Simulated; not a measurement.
in.yaml

```yaml
crystal:
  periodic: [false, false, false]
  atoms:
    - {symbol: Si, position_ang: [0.000000, 0.000000, 0.000000]}
    - {symbol: B, position_ang: [0.000000, 0.000000, 4.296000]}
basis:
  gaussian: {orbitals: "6-31G*", point_charges: [{charge: 0.50, position_ang: [4.335, 0.566, -0.384]}]}
magnetization: {spin_polarized: false, initial_magnetization: 1}
hamiltonian: {xc: hf}
output: {orbitals: {seedname: orbitals}}
```

```sh
$ dft run in.yaml --threads 1 --pin off --events-out ev --progress --plain --max-ram 2393MiB
```

Output:

```
306 factors; integrals over basis functions are off by at most 6.8e-4 eV
mean field evaluation 1: about -8521.3886 eV, gradient 1.1e1 eV
mean field evaluation 2: about -8521.3909 eV, gradient 1.1e1 eV
mean field evaluation 4: about -8524.6752 eV, gradient 7.2e0 eV
mean field evaluation 8: about -8525.2032 eV, gradient 1.0e0 eV
mean field evaluation 16: about -8525.2161 eV, gradient 5.6e-2 eV
mean field evaluation 32: about -8525.3291 eV, gradient 1.8e-5 eV
mean field evaluation 64: about -8523.5843 eV, gradient 1.1e1 eV
mean field evaluation 96: about -8525.1936 eV, gradient 1.7e-1 eV
mean field evaluation 128: about -8525.2797 eV, gradient 1.6e-1 eV
mean field evaluation 160: about -8525.2278 eV, gradient 3.9e-2 eV
mean field evaluation 192: about -8525.1842 eV, gradient 1.1e0 eV
mean field evaluation 224: about -8524.8939 eV, gradient 1.5e0 eV
mean field evaluation 256: about -8525.2283 eV, gradient 1.0e-3 eV
mean field evaluation 288: about -8525.2252 eV, gradient 9.3e-2 eV
mean field evaluation 320: about -8524.9587 eV, gradient 8.5e-1 eV
mean field evaluation 352: about -8524.9408 eV, gradient 2.1e0 eV
mean field evaluation 384: about -8521.7460 eV, gradient 3.6e0 eV
mean field evaluation 416: about -8524.0352 eV, gradient 4.2e-3 eV
mean field -8525.32910896 eV, -313.3000660787 hartree, gradient 8.0e-6 eV, S^2 0.750000; 5 other end points of the search recorded, 0 dependent functions left out
reference -8525.32910896 eV, -313.3000660787 hartree; 10, 9 occupied and 24, 25 virtual orbitals, 306 factors
Total energy: -8525.32910896 eV, -313.3000660787 hartree
```

Ran on 1 thread of Arm Neoverse V1, shared host: 0.78 s wall, 0.15 GiB peak host memory.
